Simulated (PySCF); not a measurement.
F₄Si, triplet, at the geometry of the source list (a higher spin typed on purpose: for a closed-shell molecule this is an excited state). Base run: B3LYP/def2-SVP in PySCF.

PySCF was given this input:
```python
from pyscf import gto, scf, dft, solvent

mol = gto.Mole()
mol.atom = '''
    F     1.53260000   -0.16930000    0.25910000
    Si   -0.00350000    0.00010000    0.00020000
    F    -0.33100000    1.47960000   -0.39380000
    F    -0.76870000   -0.37240000    1.31350000
    F    -0.42950000   -0.93800000   -1.17890000
'''
mol.basis = 'def2-svp'
mol.spin = 2
mol.verbose = 4
mol.build()

mf = dft.UKS(mol)
mf.xc = 'b3lyp'
mf.kernel()
```

The base run was repeated with changes; each row names its change, and settings that it needs were set with it.

```tsv
change	ΔE vs base (kcal/mol)	dipole (D)
base	0.000	0.04
model = IEF-PCM; solvent = toluene; lebedev_order = 41	-0.189	0.05
model = IEF-PCM; solvent = toluene; r_probe = 0.5	-0.041	0.05
model = IEF-PCM; solvent = n-hexane	-0.147	0.05
model = COSMO; solvent = toluene	-0.196	0.05
model = C-PCM; solvent = toluene	-0.238	0.06
model = IEF-PCM; solvent = toluene; vdw_scale = 1.4	-0.057	0.05
model = IEF-PCM; solvent = water	-0.409	0.07
model = IEF-PCM; solvent = toluene; vdw_scale = 1.0	-0.88	0.06
model = IEF-PCM; solvent = toluene; lebedev_order = 11	-0.221	0.05
model = ddCOSMO; solvent = toluene	-0.387	0.05
model = IEF-PCM; solvent = dimethylsulfoxide	-0.403	0.07
```

The base is the gas phase, so ΔE is the electrostatic part of solvation at a fixed geometry, without cavity and dispersion terms.

Open shells are given as the SCF converged; they aren't shown to be the lowest states, and a large step between rows can be another state.
